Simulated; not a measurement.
Start from `NC(=O)CCl` and change one atom or group to get `NC(=O)CO`.

PBE0-D4/def2-TZVP geometries, multiplicity 1. Each molecule was computed in one conformer, which needn't be the lowest.

```tsv
property	`NC(=O)CCl`
LUMO energy (PBE/def2-TZVPP) / eV	-0.69
HOMO energy (ωB97M-V/def2-TZVPP) / eV	-10.06
HOMO energy (PBE0/def2-TZVPP) / eV	-7.68
HOMO energy (PBE/def2-TZVPP) / eV	-6.08
size of the dipole moment (B3LYP/def2-TZVPP) / D	2.23
HOMO–LUMO gap (PBE0/def2-TZVPP) / eV	8.09
```

Q: Give the same properties after the change, and the shifts. (An estimate is asked.)

A: the program gave:
| property | `NC(=O)CO` | shift |
| --- | --- | --- |
| LUMO energy (PBE/def2-TZVPP) / eV | -0.46 | 0.23 |
| HOMO energy (ωB97M-V/def2-TZVPP) / eV | -9.63 | 0.43 |
| HOMO energy (PBE0/def2-TZVPP) / eV | -7.20 | 0.48 |
| HOMO energy (PBE/def2-TZVPP) / eV | -5.57 | 0.51 |
| size of the dipole moment (B3LYP/def2-TZVPP) / D | 3.19 | 0.96 |
| HOMO–LUMO gap (PBE0/def2-TZVPP) / eV | 7.70 | -0.39 |

With PBE0 the HOMO rises by 0.48 eV and the LUMO rises by 0.09 eV, so the gap narrows by about 0.39 eV. PBE moves the HOMO by 0.51 eV and ωB97M-V by 0.43 eV. Dipoles are sizes alone; their direction can turn.

B3LYP here is the variant with VWN-RPA as its local correlation; programs differ in this.

Positive LUMOs are unbound, so they and the gaps depend on the basis.

Wall-clock times of runs on species here (9 to 10 atoms): PBE0-D4/def2-TZVPP single point (2 runs), 1.6 to 4.4 s each on 2 to 4 threads; PBE0-D4/def2-TZVP vibrational analysis, 3.4 min on 2 threads. They ran on Arm Neoverse V1 or Arm Neoverse V2. The hosts were shared, so the times are rough. The program was a development build.
